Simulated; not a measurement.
Born–Oppenheimer molecular dynamics of BH3O (5 atoms, charge 0, multiplicity 1). It goes on from the last frame of an earlier run, with new velocities.

Computed with an electronic-structure code, RKS PBE/def2-SVP.

| Item | Value |
| --- | --- |
| ensemble | NVE (velocity Verlet) |
| time step | 0.5 fs |
| steps asked | 100 |
| starting velocities drawn for | 1000 K |
| seed | 519129 |

Frames 1 fs apart, positions in Å, forces in eV/Å.

Velocities at 35 fs (Å/ps):

```
B -3.78 -3.88 7.89
O 1.19 -0.99 -1.52
H 6.23 26.08 -12.82
H 20.18 30.12 -19.89
H -4.81 1.19 -27.69
```

```xyz
5
Properties=species:S:1:pos:R:3:forces:R:3 time_fs=35 energy_less_start_eV=0.157 T=598
B 0.023 -0.022 0.012 -0.18 0.40 -0.55
O -0.020 -0.128 1.363 1.35 0.55 0.41
H -0.858 -0.063 1.871 0.22 -0.35 -0.84
H 0.945 0.271 -0.842 -0.17 -0.49 1.71
H -1.009 -0.149 -0.532 -1.23 -0.12 -0.73
5
Properties=species:S:1:pos:R:3:forces:R:3 time_fs=36 energy_less_start_eV=0.179 T=541
B 0.019 -0.026 0.020 -0.14 0.61 -1.52
O -0.018 -0.129 1.362 1.59 0.51 0.39
H -0.851 -0.038 1.854 -0.19 -0.36 -0.51
H 0.964 0.298 -0.854 -0.52 -0.66 1.98
H -1.019 -0.148 -0.563 -0.74 -0.09 -0.35
5
Properties=species:S:1:pos:R:3:forces:R:3 time_fs=37 energy_less_start_eV=0.187 T=520
B 0.015 -0.029 0.026 -0.31 0.73 -2.33
O -0.016 -0.130 1.361 1.81 0.44 0.34
H -0.846 -0.018 1.833 -0.63 -0.35 -0.16
H 0.978 0.320 -0.846 -0.71 -0.78 2.05
H -1.036 -0.149 -0.597 -0.17 -0.05 0.09
5
Properties=species:S:1:pos:R:3:forces:R:3 time_fs=38 energy_less_start_eV=0.170 T=566
B 0.011 -0.032 0.030 -0.51 0.80 -2.89
O -0.012 -0.130 1.360 1.79 0.39 0.39
H -0.847 0.000 1.810 -0.84 -0.35 0.06
H 0.985 0.334 -0.819 -0.76 -0.84 1.95
H -1.055 -0.149 -0.631 0.32 -0.01 0.48
5
Properties=species:S:1:pos:R:3:forces:R:3 time_fs=39 energy_less_start_eV=0.114 T=710
B 0.006 -0.034 0.032 -0.69 0.81 -3.09
O -0.007 -0.130 1.359 1.37 0.40 0.56
H -0.855 0.014 1.788 -0.67 -0.40 0.07
H 0.986 0.339 -0.773 -0.66 -0.83 1.68
H -1.071 -0.150 -0.659 0.65 0.01 0.78
5
Properties=species:S:1:pos:R:3:forces:R:3 time_fs=40 energy_less_start_eV=0.031 T=921
B 0.001 -0.035 0.030 -0.90 0.73 -2.89
O -0.002 -0.130 1.359 0.65 0.47 0.77
H -0.870 0.025 1.766 -0.20 -0.50 -0.04
H 0.980 0.337 -0.711 -0.37 -0.73 1.22
H -1.081 -0.151 -0.681 0.82 0.03 0.94
5
Properties=species:S:1:pos:R:3:forces:R:3 time_fs=41 energy_less_start_eV=-0.043 T=1111
B -0.005 -0.035 0.027 -1.18 0.55 -2.28
O 0.004 -0.129 1.359 -0.15 0.55 0.86
H -0.887 0.030 1.744 0.31 -0.61 -0.13
H 0.970 0.328 -0.638 0.16 -0.53 0.56
H -1.083 -0.151 -0.693 0.86 0.04 0.99
5
Properties=species:S:1:pos:R:3:forces:R:3 time_fs=42 energy_less_start_eV=-0.075 T=1194
B -0.012 -0.035 0.021 -1.50 0.29 -1.35
O 0.010 -0.129 1.359 -0.82 0.59 0.77
H -0.901 0.030 1.720 0.66 -0.68 -0.12
H 0.962 0.314 -0.560 0.91 -0.24 -0.20
H -1.077 -0.151 -0.696 0.75 0.03 0.90
5
Properties=species:S:1:pos:R:3:forces:R:3 time_fs=43 energy_less_start_eV=-0.064 T=1167
B -0.021 -0.035 0.014 -1.60 0.06 -0.34
O 0.015 -0.127 1.360 -1.24 0.58 0.50
H -0.908 0.023 1.696 0.73 -0.69 0.04
H 0.963 0.298 -0.483 1.63 0.03 -0.88
H -1.063 -0.151 -0.690 0.48 0.02 0.68
5
Properties=species:S:1:pos:R:3:forces:R:3 time_fs=44 energy_less_start_eV=-0.040 T=1106
B -0.031 -0.034 0.007 -1.03 -0.02 0.51
O 0.020 -0.126 1.362 -1.40 0.51 0.13
H -0.909 0.010 1.672 0.51 -0.64 0.30
H 0.980 0.282 -0.414 1.89 0.15 -1.27
H -1.046 -0.150 -0.678 0.03 0.00 0.33
5
Properties=species:S:1:pos:R:3:forces:R:3 time_fs=45 energy_less_start_eV=-0.016 T=1041
B -0.042 -0.034 0.000 0.39 0.12 1.16
O 0.024 -0.124 1.363 -1.34 0.41 -0.29
H -0.906 -0.010 1.651 0.08 -0.56 0.61
H 1.014 0.268 -0.358 1.44 0.07 -1.35
H -1.028 -0.150 -0.663 -0.57 -0.05 -0.14
5
Properties=species:S:1:pos:R:3:forces:R:3 time_fs=46 energy_less_start_eV=0.035 T=910
B -0.052 -0.033 -0.006 2.22 0.35 1.67
O 0.027 -0.122 1.364 -1.22 0.33 -0.66
H -0.901 -0.034 1.636 -0.35 -0.47 0.88
H 1.061 0.254 -0.315 0.51 -0.11 -1.28
H -1.016 -0.150 -0.649 -1.16 -0.09 -0.60
```

Of the whole run (50 fs, mean temperature of the second half 887 K): The conserved energy stayed within 0.58 meV per atom of its start (net change 0.19 meV per atom), so the integration is sound. A run of 0.05 ps of so small a system gives no equilibrium averages.

Run time: 45 s on 1 thread of Arm Neoverse V2, on a shared host, peak memory 0.08 GiB.
